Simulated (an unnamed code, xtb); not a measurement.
# C3H8S: which of two isomers lies lower

We compare X, `CCSC`, a singlet, with Y, `CC(C)S`, a singlet. Both are isolated molecules in the gas phase, relaxed with PBE0-D3(BJ)/def2-SVP; the shapes shown needn't be the lowest conformers.

X (Å):

```json
{"atom": "C", "x (Å)": "-0.1938", "y (Å)": "0.8919", "z (Å)": "-0.2905"}
{"atom": "C", "x (Å)": "-1.0719", "y (Å)": "0.1899", "z (Å)": "0.7284"}
{"atom": "C", "x (Å)": "-2.5332", "y (Å)": "-1.3589", "z (Å)": "-1.0670"}
{"atom": "S", "x (Å)": "-1.4382", "y (Å)": "-1.5474", "z (Å)": "0.3544"}
{"atom": "H", "x (Å)": "-0.6811", "y (Å)": "0.9501", "z (Å)": "-1.2757"}
{"atom": "H", "x (Å)": "0.0250", "y (Å)": "1.9236", "z (Å)": "0.0288"}
{"atom": "H", "x (Å)": "0.7599", "y (Å)": "0.3588", "z (Å)": "-0.4184"}
{"atom": "H", "x (Å)": "-0.5755", "y (Å)": "0.1544", "z (Å)": "1.7111"}
{"atom": "H", "x (Å)": "-2.0242", "y (Å)": "0.7267", "z (Å)": "0.8771"}
{"atom": "H", "x (Å)": "-3.4183", "y (Å)": "-0.7547", "z (Å)": "-0.8138"}
{"atom": "H", "x (Å)": "-2.8685", "y (Å)": "-2.3683", "z (Å)": "-1.3435"}
{"atom": "H", "x (Å)": "-2.0213", "y (Å)": "-0.9169", "z (Å)": "-1.9348"}
```

Y (Å):

```csv
atom,x (Å),y (Å),z (Å)
C,-2.1935,0.3720,-1.3270
C,-1.2604,0.2459,-0.1325
C,-1.2990,-1.1401,0.4876
S,0.4221,0.6875,-0.7179
H,-3.2287,0.1510,-1.0240
H,-2.1696,1.3863,-1.7520
H,-1.9128,-0.3393,-2.1202
H,-1.5476,0.9967,0.6217
H,-0.9871,-1.9011,-0.2442
H,-2.3202,-1.3813,0.8271
H,-0.6298,-1.2140,1.3581
H,1.0423,0.5632,0.4754
```

Quicker runs give these differences E(Y) − E(X): GFN2-xTB −4.5 kcal/mol; HF/STO-3G +3.7 kcal/mol (at GFN2-xTB geometries); r2SCAN-D4/def2-SVP −4.2 kcal/mol (at GFN2-xTB geometries).

**Question.** Estimate which is lower in electronic energy at CCSD(T)/def2-SVP + ΔMP2/def2-TZVPP, and by roughly how much.

**Answer.** The CCSD(T)/def2-SVP + ΔMP2/def2-TZVPP calculation puts structure Y lower, by 3.5 kcal/mol.

The same difference at several levels:

```tsv
level	geometry	E(Y) − E(X) (kcal/mol)	departure from the last row (kcal/mol)	job, with rough time for the two
GFN2-xTB	GFN2-xTB	−4.5	−1.1	optimisation
HF/STO-3G	GFN2-xTB	+3.7	+7.1	single point, 0.48 s
r2SCAN-D4/def2-SVP	GFN2-xTB	−4.2	−0.7	single point, 4.7 s
PBE0-D3(BJ)/def2-SVP	PBE0-D3(BJ)/def2-SVP	−3.8	−0.3	optimisation, 38 s
HF/def2-SVP	PBE0-D3(BJ)/def2-SVP	−4.5	−1.1	part of the CCSD(T) run
MP2/def2-SVP	PBE0-D3(BJ)/def2-SVP	−5.8	−2.3	part of the CCSD(T) run
CCSD(T)/def2-SVP	PBE0-D3(BJ)/def2-SVP	−5.8	−2.4	single point
CCSD(T)/def2-SVP + ΔMP2/def2-TZVPP	PBE0-D3(BJ)/def2-SVP	−3.5		single point, 42 s
```

As drawn, Y has 1 C–C, 1 S–H in place of 1 C–S, 1 C–H.

HF/STO-3G puts the two in the other order. The largest departure from CCSD(T)/def2-SVP + ΔMP2/def2-TZVPP is that of HF/STO-3G, 7.1 kcal/mol. The last row adds to CCSD(T) the change of the MP2 difference between the two basis sets, here +2.4 kcal/mol.

With harmonic frequencies from PBE0-D3(BJ)/def2-SVP (ideal gas, rigid rotor, one conformer each, 298.15 K, 1 atm): on the last row, ΔE + ΔZPE = −4.3, ΔH = −4.4, ΔG = −3.8 kcal/mol.

The correlated steps freeze 8 core orbitals. Run with the unnamed code, xtb 6.7.1; the last row on 2 threads of Intel(R) Xeon(R) Platinum 8259CL CPU @ 2.50GHz (Skylake/Cascade Lake) on a shared host.
